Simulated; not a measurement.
in.yaml

```yaml
crystal:
  periodic: [false, false, false]
  atoms:
    - {symbol: Zr, position_ang: [0.000000, 0.000000, 0.000000]}
    - {symbol: Zr, position_ang: [0.000000, 0.000000, 2.387600]}
basis:
  gaussian: {orbitals: def2-SVP, point_charges: [{charge: 0.50, position_ang: [3.620, 0.612, 0.437]}]}
magnetization: {spin_polarized: false, initial_magnetization: 4}
correlation: {method: fic_mrcisd_q, electrons: outside_noble_gas, active_space: {window: {electrons: 6, orbitals: 6}, states: [{multiplicity: 5, weights: [1, 1]}], root: 5}}
```

```sh
$ dft run in.yaml --threads 1 --pin off --events-out ev --progress --plain --max-ram 2393MiB
```

(1) One thing in this input was set wrong on purpose, beside settings that are merely unusual. What is the gravest fault, and what does the program do?

Results:

(1) Root beyond the states. How the run ends: refused.
```
Error: the active space averages no state 5, counted from zero
```

The calculation behind this (2 atoms in its input) lasted 0.03 s of wall time on one thread of Arm Neoverse V2. The host was shared, and the program was a development build.
